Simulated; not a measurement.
# CH6BN: molecular dynamics

The plan is to follow the molecule's vibrations and see whether its bonds hold. The start is relaxed first. Runs: 150 steps of 0.5 fs under a Nosé-Hoover thermostat at 700 K; 150 steps of 0.25 fs at constant energy (fourth-order Milne integrator), with velocities drawn for 1500 K. SMILES of the start: CBN.

Method: RKS B3LYP-D4/STO-3G.

### Step 1. The system as given

Bond lengths: B1–H2 1.190 Å, B1–C3 1.600 Å, C3–H4 1.110 Å, C3–H5 1.110 Å, C3–H6 1.110 Å, B1–N7 1.550 Å, N7–H8 1.060 Å, N7–H9 1.060 Å. Angles: H2–B1–C3 120.0°, H2–B1–N7 120.0°, C3–B1–N7 120.0°, B1–C3–H4 109.5°, B1–C3–H5 109.5°, B1–C3–H6 109.5°, H4–C3–H5 109.4°, H4–C3–H6 109.4°, H5–C3–H6 109.4°, B1–N7–H8 120.0°, B1–N7–H9 120.0°, H8–N7–H9 120.0°.

As a file:

```xyz
9

B     0.0000    0.0000    0.0000
H     0.0000    0.0000    1.1900
C     1.3856    0.0000   -0.8000
H     1.7152   -1.0462   -0.9702
H     1.2491    0.5080   -1.7774
H     2.1552    0.5381   -0.2082
N    -1.3423    0.0000   -0.7750
H    -2.0112   -0.8164   -0.6764
H    -1.5914    0.8164   -1.4036
```

### Step 2. Preparing the start

Contents of input.yaml:

```yaml
crystal:
  periodic: [false, false, false]
  atoms:
    - { symbol: B, position_ang: [0.0, 0.0, 0.0] }
    - { symbol: H, position_ang: [0.0, 0.0, 1.19] }
    - { symbol: C, position_ang: [1.3856, 0.0, -0.8] }
    - { symbol: H, position_ang: [1.7152, -1.0462, -0.9702] }
    - { symbol: H, position_ang: [1.2491, 0.508, -1.7774] }
    - { symbol: H, position_ang: [2.1552, 0.5381, -0.2082] }
    - { symbol: "N", position_ang: [-1.3423, 0.0, -0.775] }
    - { symbol: H, position_ang: [-2.0112, -0.8164, -0.6764] }
    - { symbol: H, position_ang: [-1.5914, 0.8164, -1.4036] }
basis:
  gaussian: { orbitals: STO-3G }
hamiltonian:
  xc: b3lyp
  dispersion: d4
relax:
  f_tol: 0.02
  max_steps: 40
```

The run is started by

```sh
> dft run input.yaml --threads 1 --pin off --max-ram 2048MiB --backend cpu --events-out ev --progress --plain --runs-dir out
```

Output (excerpt; [...] marks lines left out):

```text
Warning: RAYON_NUM_THREADS=1 ignored (pool sized by the plan → 1); use --threads N
[...]
Functional definition: B3LYP
[...]
307 factors; integrals over basis functions are off by at most 1.6e-5 eV
[...]
mean field -3259.79494906 eV, -119.7952548095 hartree, gradient 2.0e-5 eV, S^2 0.000000; 0 other end points of the search recorded, 0 dependent functions left out
[...]
reference -3259.79512577 eV, -119.7952613034 hartree; 12, 12 occupied and 9, 9 virtual orbitals, 307 factors
relax step   1: F+E_penalty+E_count = -3259.95903634 eV  Δ(F+E_penalty+E_count) = +0.000e0 eV  max|allowed force component| = 2.887e0 eV/Å  Δτ_max = 0.0000 Å  (21 SCF iters, accepted)
[...]
relax step   4: F+E_penalty+E_count = -3261.59422110 eV  Δ(F+E_penalty+E_count) = -2.573e-1 eV  max|allowed force component| = 6.903e-1 eV/Å  Δτ_max = 0.1950 Å  (23 SCF iters, accepted)
[...]
relax step   7: F+E_penalty+E_count = -3261.72188197 eV  Δ(F+E_penalty+E_count) = -1.601e-2 eV  max|allowed force component| = 1.568e-1 eV/Å  Δτ_max = 0.0584 Å  (24 SCF iters, accepted)
[...]
relax step  10: F+E_penalty+E_count = -3261.72540695 eV  Δ(F+E_penalty+E_count) = +1.197e-3 eV  max|allowed force component| = 2.385e-1 eV/Å  Δτ_max = 0.0895 Å  (23 SCF iters, rejected (line search))
[...]
relax step  13: F+E_penalty+E_count = -3261.72756826 eV  Δ(F+E_penalty+E_count) = -1.504e-4 eV  max|allowed force component| = 3.882e-2 eV/Å  Δτ_max = 0.0135 Å  (25 SCF iters, accepted)
[...]
relax step  14: F+E_penalty+E_count = -3261.72765236 eV  Δ(F+E_penalty+E_count) = -8.410e-5 eV  max|allowed force component| = 1.951e-2 eV/Å  Δτ_max = 0.0036 Å  (20 SCF iters, accepted)
308 factors; integrals over basis functions are off by at most 2.9e-5 eV
mean field -3261.56024522 eV, -119.8601282468 hartree, gradient 5.7e-6 eV, S^2 0.000000; 1 other end points of the search recorded, 0 dependent functions left out
[...]
reference -3261.56041585 eV, -119.8601345174 hartree; 12, 12 occupied and 9, 9 virtual orbitals, 308 factors
Total energy: -3261.72782299 eV, -119.8662866165 hartree
Atom 0 at    -0.038527    -0.194676    -0.067790 Å, force    -0.001680     0.006903    -0.019505 eV/Å
Atom 1 at    -0.070514    -0.599720     1.032529 Å, force    -0.000715    -0.004372     0.012063 eV/Å
Atom 2 at     1.336321     0.064872    -0.809713 Å, force    -0.000225    -0.001072     0.003078 eV/Å
Atom 3 at     1.930445    -0.861148    -0.862656 Å, force     0.000412     0.000151    -0.000475 eV/Å
Atom 4 at     1.216334     0.444995    -1.834589 Å, force     0.000184    -0.000207     0.000402 eV/Å
Atom 5 at     1.948292     0.791179    -0.251826 Å, force     0.000380     0.000318    -0.000556 eV/Å
Atom 6 at    -1.249313     0.049471    -0.698045 Å, force     0.003008    -0.000607     0.000989 eV/Å
Atom 7 at    -2.178881    -0.103818    -0.257252 Å, force    -0.002163     0.000109     0.000062 eV/Å
Atom 8 at    -1.333957     0.408743    -1.671458 Å, force     0.000798    -0.001223     0.003942 eV/Å
Dipole moment:    -0.341524     0.079244    -0.206247 e Å
```

Wall time 17 s (1 thread of Arm Neoverse V1, shared host); peak memory 0.11 GiB.

The steps of the relaxation:

| step | energy from step 1 (eV) | largest force component (eV/Å) |
| --- | --- | --- |
| 1 | 0.0000 | 2.8870 |
| 2 | -0.8385 | 1.6856 |
| 3 | -1.3779 | 1.5476 |
| 4 | -1.6352 | 0.6903 |
| 5 | -1.7468 | 0.3917 |
| 6x | -1.7103 | 0.8834 |
| 7 | -1.7628 | 0.1568 |
| 8 | -1.7642 | 0.1297 |
| 9 | -1.7676 | 0.0179 |
| 10x | -1.7664 | 0.2385 |
| 11 | -1.7684 | 0.0389 |
| 12 | -1.7684 | 0.0547 |
| 13 | -1.7685 | 0.0388 |
| 14 | -1.7686 | 0.0195 |

Step 1 is the start. 2 steps were tried and not accepted (6, 10; marked x where the table lists them).

After: Bond lengths: B1–H2 1.173 Å, B1–C3 1.584 Å, C3–H4 1.101 Å, C3–H5 1.100 Å, C3–H6 1.101 Å, B1–N7 1.387 Å, N7–H8 1.040 Å, N7–H9 1.041 Å. Angles: H2–B1–C3 121.3°, H2–B1–N7 117.6°, C3–B1–N7 121.1°, B1–C3–H4 110.7°, B1–C3–H5 113.5°, B1–C3–H6 110.7°, H4–C3–H5 107.7°, H4–C3–H6 106.2°, H5–C3–H6 107.7°, B1–N7–H8 124.2°, B1–N7–H9 123.8°, H8–N7–H9 112.0°.

### Step 3. Run 1

150 steps of 0.5 fs under a Nosé-Hoover thermostat at 700 K, from the relaxed start.

Contents of input.yaml:

```yaml
crystal:
  periodic: [false, false, false]
  atoms:
    - { symbol: B, position_ang: [-0.038527, -0.194676, -0.06779] }
    - { symbol: H, position_ang: [-0.070514, -0.59972, 1.032529] }
    - { symbol: C, position_ang: [1.336321, 0.064872, -0.809713] }
    - { symbol: H, position_ang: [1.930445, -0.861148, -0.862656] }
    - { symbol: H, position_ang: [1.216334, 0.444995, -1.834589] }
    - { symbol: H, position_ang: [1.948292, 0.791179, -0.251826] }
    - { symbol: "N", position_ang: [-1.249313, 0.049471, -0.698045] }
    - { symbol: H, position_ang: [-2.178881, -0.103818, -0.257252] }
    - { symbol: H, position_ang: [-1.333957, 0.408743, -1.671458] }
basis:
  gaussian: { orbitals: STO-3G }
hamiltonian:
  xc: b3lyp
  dispersion: d4
md:
  timestep: 0.5
  n_steps: 150
  ensemble: nvt_nose_hoover
  temperature: 700.0
  initial_velocities: maxwell_boltzmann
  seed: 46086
```

The run is started by

```sh
> dft run input.yaml --threads 1 --pin off --max-ram 2048MiB --backend cpu --events-out ev --progress --plain --runs-dir out
```

Output (excerpt; [...] marks lines left out):

```text
Warning: RAYON_NUM_THREADS=1 ignored (pool sized by the plan → 1); use --threads N
[...]
[... 1 set-up line as earlier in the session ...]
[...]
310 factors; integrals over basis functions are off by at most 2.1e-5 eV
[...]
mean field -3261.56025160 eV, -119.8601284815 hartree, gradient 5.1e-5 eV, S^2 0.000000; 0 other end points of the search recorded, 0 dependent functions left out
[...]
reference -3261.56042243 eV, -119.8601347592 hartree; 12, 12 occupied and 9, 9 virtual orbitals, 310 factors
md step     0: t =     0.00 fs  T =   700.0 K  F+E_penalty+E_count = -3261.72765875 eV  E_kin = 0.633374 eV  conserved = -3261.09428475 eV  (19 SCF iters)
[...]
md step    19: t =     9.50 fs  T =   363.5 K  F+E_penalty+E_count = -3261.42136859 eV  E_kin = 0.328915 eV  conserved = -3261.09331380 eV  (25 SCF iters, 3 dispersion substeps)
[...]
md step    38: t =    19.00 fs  T =   401.3 K  F+E_penalty+E_count = -3261.45072572 eV  E_kin = 0.363088 eV  conserved = -3261.09236497 eV  (25 SCF iters, 3 dispersion substeps)
[...]
md step    57: t =    28.50 fs  T =   337.6 K  F+E_penalty+E_count = -3261.38682633 eV  E_kin = 0.305489 eV  conserved = -3261.09214133 eV  (25 SCF iters, 3 dispersion substeps)
[...]
md step    74: t =    37.00 fs  T =   396.2 K  F+E_penalty+E_count = -3261.42923427 eV  E_kin = 0.358450 eV  conserved = -3261.09183498 eV  (24 SCF iters, 3 dispersion substeps)
md step    75: t =    37.50 fs  T =   405.0 K  F+E_penalty+E_count = -3261.43692720 eV  E_kin = 0.366443 eV  conserved = -3261.09221442 eV  (26 SCF iters, 3 dispersion substeps)
```

### Step 4. More of the same log: dynamics from the start

Output, continued (excerpt; [...] marks lines left out):

```text
md step    76: t =    38.00 fs  T =   415.5 K  F+E_penalty+E_count = -3261.44612869 eV  E_kin = 0.375943 eV  conserved = -3261.09262030 eV  (25 SCF iters, 3 dispersion substeps)
[...]
md step    94: t =    47.00 fs  T =   365.9 K  F+E_penalty+E_count = -3261.38889732 eV  E_kin = 0.331119 eV  conserved = -3261.09247764 eV  (25 SCF iters, 3 dispersion substeps)
[...]
md step   112: t =    56.00 fs  T =   529.2 K  F+E_penalty+E_count = -3261.51887562 eV  E_kin = 0.478844 eV  conserved = -3261.09331548 eV  (24 SCF iters, 3 dispersion substeps)
[...]
md step   130: t =    65.00 fs  T =   242.6 K  F+E_penalty+E_count = -3261.24374538 eV  E_kin = 0.219524 eV  conserved = -3261.09276461 eV  (25 SCF iters, 3 dispersion substeps)
[...]
Total energy: -3261.43279977 eV, -119.8554447131 hartree
Atom 0 at    -0.042802    -0.325116    -0.083506 Å, force     0.394895    -0.878920     1.631252 eV/Å
Atom 1 at    -0.040911    -1.043410     0.892849 Å, force    -0.289053     0.879462    -0.788737 eV/Å
Atom 2 at     1.281852     0.088410    -0.796418 Å, force     1.247773    -0.409677    -0.509189 eV/Å
Atom 3 at     2.189530    -0.434119    -0.421182 Å, force    -0.509607     0.183195    -0.322479 eV/Å
Atom 4 at     1.158995    -0.113387    -1.866796 Å, force     0.312298    -0.458976    -0.296330 eV/Å
Atom 5 at     1.511635     1.154422    -0.802067 Å, force    -0.117947     0.539885     0.564154 eV/Å
Atom 6 at    -1.194272     0.134661    -0.671087 Å, force    -3.025637    -0.596630     0.151235 eV/Å
Atom 7 at    -2.226187    -0.084357    -0.381941 Å, force     2.182284     0.356511    -0.492170 eV/Å
Atom 8 at    -1.151309     0.535687    -1.630604 Å, force    -0.195005     0.385151     0.062264 eV/Å
Dipole moment:    -0.340414     0.103617    -0.252335 e Å
```

It took 2.4 min on 1 thread of Arm Neoverse V1, shared host; peak memory 0.076 GiB.

### Step 5. Frames and traces

One step in 8; energies are changes from step 0:

| time (fs) | T (K) | potential energy change (meV/atom) | conserved energy change (meV/atom) |
| --- | --- | --- | --- |
| 0.0 | 700 | 0.0 | 0.00 |
| 4.0 | 394 | 30.9 | 0.19 |
| 8.0 | 300 | 40.5 | 0.21 |
| 12.0 | 296 | 41.1 | 0.26 |
| 16.0 | 321 | 38.7 | 0.29 |
| 20.0 | 375 | 33.5 | 0.25 |
| 24.0 | 232 | 48.2 | 0.30 |
| 28.0 | 324 | 39.2 | 0.24 |
| 32.0 | 403 | 31.7 | 0.21 |
| 36.0 | 403 | 32.3 | 0.25 |
| 40.0 | 377 | 35.4 | 0.19 |
| 44.0 | 346 | 39.1 | 0.15 |
| 48.0 | 387 | 35.7 | 0.18 |
| 52.0 | 430 | 32.2 | 0.19 |
| 56.0 | 529 | 23.2 | 0.11 |
| 60.0 | 313 | 46.0 | 0.21 |
| 64.0 | 208 | 57.2 | 0.22 |
| 68.0 | 267 | 52.0 | 0.29 |
| 72.0 | 429 | 36.7 | 0.29 |
| 75.0 | 480 | 32.8 | 0.29 |

time (fs), T (K) and a bar:
```
      0.0        700 ##############################
      3.5        407 ############
      6.5        259 ###
     10.0        353 #########
     13.0        299 #####
     16.5        355 #########
     19.5        386 ###########
     23.0        298 #####
     26.0        262 ###
     29.5        374 ##########
     32.5        398 ###########
     36.0        403 ############
     39.0        417 #############
     42.5        311 ######
     45.5        333 #######
     49.0        388 ###########
     52.0        430 #############
     55.5        530 ####################
     58.5        358 #########
     62.0        213 
     65.0        243 ##
     68.5        292 #####
     71.5        390 ###########
     75.0        480 ################
```

### Step 6. Positions and forces

Extended XYZ, with forces in eV/Å:

```xyz
9
time_fs=9.5 T=364 dE=0.3063
B    -0.050   -0.220   -0.119    0.702    0.247    0.819
H    -0.165   -0.779    0.940    0.497    0.663   -0.498
C     1.390    0.087   -0.792   -0.673   -1.403   -0.017
H     1.947   -0.868   -0.693    0.187    0.350   -0.031
H     1.313    0.271   -1.869   -0.055    0.248   -0.191
H     2.027    0.874   -0.357   -0.423   -0.001    0.273
N    -1.286    0.094   -0.675    0.234   -0.484   -1.040
H    -2.113   -0.215   -0.145   -0.717   -0.148    0.012
H    -1.501    0.187   -1.704    0.248    0.529    0.672
9
time_fs=19.0 T=401 dE=0.2769
B    -0.017   -0.211   -0.154   -1.737   -0.686    1.047
H     0.012   -0.715    0.953   -0.337    0.519   -0.983
C     1.399    0.043   -0.791    0.067    0.749    0.029
H     2.131   -0.750   -0.548   -0.362    0.043   -0.153
H     1.401    0.235   -1.869    0.094   -0.043   -0.188
H     1.791    0.958   -0.296    0.036   -0.158   -0.221
N    -1.328    0.100   -0.661    2.447    0.018   -1.643
H    -2.169   -0.289   -0.228   -0.769   -0.219    0.672
H    -1.548    0.375   -1.678    0.562   -0.225    1.440
9
time_fs=28.0 T=324 dE=0.3529
B    -0.060   -0.218   -0.171    2.408   -1.034    1.646
H    -0.001   -0.603    0.945   -0.283   -0.377   -0.267
C     1.389    0.041   -0.801   -0.397    0.359    0.314
H     2.162   -0.692   -0.475   -0.627    0.353    0.014
H     1.498    0.167   -1.885   -0.293    0.042   -0.170
H     1.633    1.011   -0.329    0.610    0.024   -0.172
N    -1.292    0.071   -0.649   -0.134    1.810   -3.097
H    -2.167   -0.216   -0.224   -1.175   -0.050    0.747
H    -1.426    0.645   -1.546   -0.109   -1.128    0.985
9
time_fs=37.5 T=405 dE=0.2907
B    -0.020   -0.272   -0.114   -1.964    1.259   -1.311
H    -0.145   -0.795    0.909    0.424   -0.296    0.551
C     1.349    0.089   -0.805    1.027   -1.192    0.739
H     2.054   -0.665   -0.383    0.074    0.333   -0.746
H     1.387    0.055   -1.905   -0.211   -0.130    0.115
H     1.790    1.049   -0.501   -0.382    0.284    0.145
N    -1.277    0.063   -0.690    1.298    1.245   -1.060
H    -2.114    0.083   -0.096   -0.809   -0.358    0.356
H    -1.433    0.711   -1.541    0.543   -1.143    1.212
9
time_fs=47.0 T=366 dE=0.3388
B    -0.059   -0.284   -0.081    1.878    0.330   -1.027
H    -0.044   -0.961    0.831   -0.454   -0.329    1.316
C     1.340    0.093   -0.783   -0.502   -1.087   -0.742
H     2.184   -0.601   -0.571   -0.473    0.494    0.303
H     1.124   -0.048   -1.856    0.398    0.357   -0.230
H     1.672    1.133   -0.649   -0.052   -0.025    0.173
N    -1.238    0.079   -0.698   -0.306    1.200   -0.938
H    -2.113    0.138   -0.141   -0.478   -0.327   -0.396
H    -1.279    0.631   -1.623   -0.011   -0.614    1.541
9
time_fs=56.0 T=529 dE=0.2088
B    -0.027   -0.310   -0.057   -1.377   -0.192   -0.195
H    -0.142   -0.883    0.953    0.244   -0.139    0.162
C     1.297    0.062   -0.813    0.706    0.808   -0.031
H     2.249   -0.438   -0.539   -0.655   -0.105   -0.115
H     1.142    0.031   -1.901    0.203   -0.445   -0.111
H     1.467    1.136   -0.634    0.194    0.167    0.222
N    -1.213    0.119   -0.678    0.314    0.394   -1.229
H    -2.220   -0.102   -0.471    0.644    0.075    0.365
H    -1.135    0.635   -1.609   -0.272   -0.563    0.932
9
time_fs=65.5 T=246 dE=0.4814
B    -0.052   -0.352   -0.042    0.751    0.797   -0.329
H    -0.119   -0.819    1.061    0.098   -0.158   -0.982
C     1.265    0.084   -0.849    1.072   -1.162    2.171
H     2.152   -0.453   -0.444   -0.223    0.380   -0.258
H     1.280   -0.074   -1.930   -0.448    0.229   -0.231
H     1.397    1.137   -0.583    0.353    0.417   -0.465
N    -1.177    0.152   -0.671   -2.104   -1.191   -0.366
H    -2.124   -0.327   -0.540    0.709    1.221    0.026
H    -1.099    0.649   -1.599   -0.208   -0.533    0.433
9
time_fs=75.0 T=480 dE=0.2950
B    -0.043   -0.325   -0.084    0.395   -0.879    1.631
H    -0.041   -1.043    0.893   -0.289    0.879   -0.789
C     1.282    0.088   -0.796    1.248   -0.410   -0.509
H     2.189   -0.434   -0.421   -0.510    0.183   -0.323
H     1.159   -0.113   -1.867    0.312   -0.459   -0.296
H     1.512    1.154   -0.802   -0.118    0.540    0.564
N    -1.194    0.135   -0.671   -3.026   -0.597    0.151
H    -2.226   -0.084   -0.382    2.182    0.356   -0.492
H    -1.151    0.536   -1.631   -0.195    0.385    0.062
```

On run 1: Against a set 700 K the second half averages 364 K with a spread of 91 K; 40 meV/atom has gone into potential energy, and a thermostat that acts over some 100 fs has not made it up in 75 fs. The conserved energy strays from its start by at most 0.36 meV/atom, 1.0 % of the mean kinetic energy, so a step of 0.5 fs is short enough over this time. The bonding pattern survives the run.

### Step 7. Run 2

150 steps of 0.25 fs at constant energy (fourth-order milne integrator), with velocities drawn for 1500 K, starting from the last frame of an earlier run, with new velocities.

Contents of input.yaml:

```yaml
crystal:
  periodic: [false, false, false]
  atoms:
    - { symbol: B, position_ang: [-0.042802, -0.325116, -0.083506] }
    - { symbol: H, position_ang: [-0.040911, -1.04341, 0.892849] }
    - { symbol: C, position_ang: [1.281852, 0.08841, -0.796418] }
    - { symbol: H, position_ang: [2.18953, -0.434119, -0.421182] }
    - { symbol: H, position_ang: [1.158995, -0.113387, -1.866796] }
    - { symbol: H, position_ang: [1.511635, 1.154422, -0.802067] }
    - { symbol: "N", position_ang: [-1.194272, 0.134661, -0.671087] }
    - { symbol: H, position_ang: [-2.226187, -0.084357, -0.381941] }
    - { symbol: H, position_ang: [-1.151309, 0.535687, -1.630604] }
basis:
  gaussian: { orbitals: STO-3G }
hamiltonian:
  xc: b3lyp
  dispersion: d4
md:
  timestep: 0.25
  n_steps: 150
  ensemble: nve_milne
  temperature: 1500.0
  initial_velocities: maxwell_boltzmann
  seed: 550324
```

The run is started by

```sh
> dft run input.yaml --threads 1 --pin off --max-ram 2048MiB --backend cpu --events-out ev --progress --plain --runs-dir out
```

Output (excerpt; [...] marks lines left out):

```text
Warning: RAYON_NUM_THREADS=1 ignored (pool sized by the plan → 1); use --threads N
[...]
[... 1 set-up line as earlier in the session ...]
[...]
311 factors; integrals over basis functions are off by at most 1.8e-5 eV
[...]
mean field -3261.26253408 eV, -119.8491875643 hartree, gradient 3.0e-5 eV, S^2 0.000000; 0 other end points of the search recorded, 0 dependent functions left out
[...]
reference -3261.26270528 eV, -119.8491938557 hartree; 12, 12 occupied and 9, 9 virtual orbitals, 311 factors
md step     0: t =     0.00 fs  T =  1500.0 K  F+E_penalty+E_count = -3261.43264401 eV  E_kin = 1.357230 eV  conserved = -3260.07541402 eV  (19 SCF iters)
[...]
md step    19: t =     4.75 fs  T =   796.9 K  F+E_penalty+E_count = -3260.79645090 eV  E_kin = 0.721035 eV  conserved = -3260.07541581 eV  (25 SCF iters, 3 dispersion substeps)
[...]
md step    38: t =     9.50 fs  T =   809.4 K  F+E_penalty+E_count = -3260.80777105 eV  E_kin = 0.732367 eV  conserved = -3260.07540393 eV  (26 SCF iters, 3 dispersion substeps)
[...]
md step    57: t =    14.25 fs  T =   968.1 K  F+E_penalty+E_count = -3260.95136311 eV  E_kin = 0.875958 eV  conserved = -3260.07540548 eV  (25 SCF iters, 3 dispersion substeps)
[...]
md step    74: t =    18.50 fs  T =  1005.8 K  F+E_penalty+E_count = -3260.98544250 eV  E_kin = 0.910033 eV  conserved = -3260.07540916 eV  (25 SCF iters, 3 dispersion substeps)
md step    75: t =    18.75 fs  T =   968.9 K  F+E_penalty+E_count = -3260.95207227 eV  E_kin = 0.876654 eV  conserved = -3260.07541785 eV  (25 SCF iters, 3 dispersion substeps)
```

### Step 8. More of the same log: dynamics from the last frame of an earlier run

The log, continued (excerpt; [...] marks lines left out):

```text
md step    76: t =    19.00 fs  T =   931.3 K  F+E_penalty+E_count = -3260.91807968 eV  E_kin = 0.842672 eV  conserved = -3260.07540754 eV  (26 SCF iters, 3 dispersion substeps)
[...]
md step    94: t =    23.50 fs  T =   568.0 K  F+E_penalty+E_count = -3260.58934466 eV  E_kin = 0.513920 eV  conserved = -3260.07542490 eV  (25 SCF iters, 3 dispersion substeps)
[...]
md step   112: t =    28.00 fs  T =  1230.3 K  F+E_penalty+E_count = -3261.18858296 eV  E_kin = 1.113175 eV  conserved = -3260.07540761 eV  (26 SCF iters, 3 dispersion substeps)
[...]
md step   130: t =    32.50 fs  T =   937.4 K  F+E_penalty+E_count = -3260.92358877 eV  E_kin = 0.848170 eV  conserved = -3260.07541829 eV  (20 SCF iters, 3 dispersion substeps)
[...]
Total energy: -3260.59086637 eV, -119.8245042312 hartree
Atom 0 at    -0.072666    -0.349923    -0.163965 Å, force     2.135377     2.177048    -1.806630 eV/Å
Atom 1 at    -0.307416    -1.038144     0.676631 Å, force     0.894303    -1.436608     2.077611 eV/Å
Atom 2 at     1.339553     0.121068    -0.807656 Å, force     2.130173    -4.534943     0.784901 eV/Å
Atom 3 at     2.090072    -0.308744    -0.054688 Å, force    -0.623139     0.289891    -1.229299 eV/Å
Atom 4 at     1.623664    -0.389191    -1.804107 Å, force    -0.848516     0.467689     1.537641 eV/Å
Atom 5 at     1.740269     1.097536    -0.927972 Å, force    -0.836406     2.179540    -0.024577 eV/Å
Atom 6 at    -1.234868     0.159078    -0.628025 Å, force    -4.155803    -1.600764     1.476244 eV/Å
Atom 7 at    -2.125734    -0.274145    -0.106802 Å, force     1.820139     1.558989    -2.173886 eV/Å
Atom 8 at    -1.382257     0.465126    -1.594424 Å, force    -0.516127     0.899158    -0.642006 eV/Å
Dipole moment:    -0.333315     0.005956    -0.197909 e Å
```

It took 2.4 min on 1 thread of Arm Neoverse V1, shared host; peak memory 0.076 GiB.

[end of part 1 of 2]
